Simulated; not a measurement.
System: rock-salt CaTe. Method: RPBE (PAW).

Run with plane-wave cutoff 520 eV, 10×10×10 k mesh, Fermi–Dirac smearing 0.01 eV, scalar-relativistic PAW data made under PBE.

Response to compression and expansion:

| V (Å³/atom) | P (GPa) | direct gap at Γ (eV) | smallest gap on the k mesh (eV) |
|---|---|---|---|
| 32.046 | 2.34 | 3.045 | 1.600 |
| 32.728 | 1.48 | 3.062 | 1.657 |
| 33.410 | 0.70 | 3.076 | 1.711 |
| 34.092 | -0.01 | 2.994 | 1.760 |
| 34.774 | -0.65 | 2.901 | 1.805 |
| 35.456 | -1.23 | 2.813 | 1.847 |
| 36.137 | -1.75 | 2.729 | 1.886 |

The fundamental gap (1.76 eV at the equilibrium volume, with added k points) lies elsewhere than Γ–Γ.

Spin–orbit coupling is not included; with these elements it can move the gap by several tenths of an eV or more.

The program is a code for electronic structure.
